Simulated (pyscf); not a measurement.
Thermochemistry of product channels of HN=Hf(Cl)–Cl + H• on the doublet surface, in kJ/mol, from ωB97M-D3(BJ)/def2-TZVP energies (ideal gas, 1 atm, RRHO with modes under 100 cm⁻¹ raised to 100, one conformer, R ln 2 for rigid chiral ones). Structures and frequencies: ωB97X-D3(BJ)/def2-SVP in PySCF.

```
products                         ΔE  ΔH(298 K)  ΔG(298 K)  ΔG(1200 K)
---------------------------  ------  ---------  ---------  ----------
NH [triplet] + [Cl–HfH–Cl]•  +216.7     +213.3     +199.4      +163.4
[HN–HfH(Cl)–Cl]•             -167.4     -158.3     -129.3       -39.6
HN=HfH–Cl + Cl•              +181.0     +188.9     +185.8      +182.2
[H₂N–Hf(Cl)–Cl]•             -330.7     -306.5     -276.4      -179.6
NH₂• + Cl–Hf–Cl [singlet]    +107.1     +119.9     +109.6       +92.3
```

These are energies of the channels, which say nothing of barriers. A restricted singlet here is unstable towards spin polarisation, as is usual where a triplet lies low; its energy is less safe. Left out: orbital degeneracy and the spin-orbit lowering of Cl. Open-shell species with a d-block atom are single-reference here; other states, and whether the spin sits on metal or ligand, were not checked. Elements past Kr carry the def2 core potentials, without spin-orbit coupling.
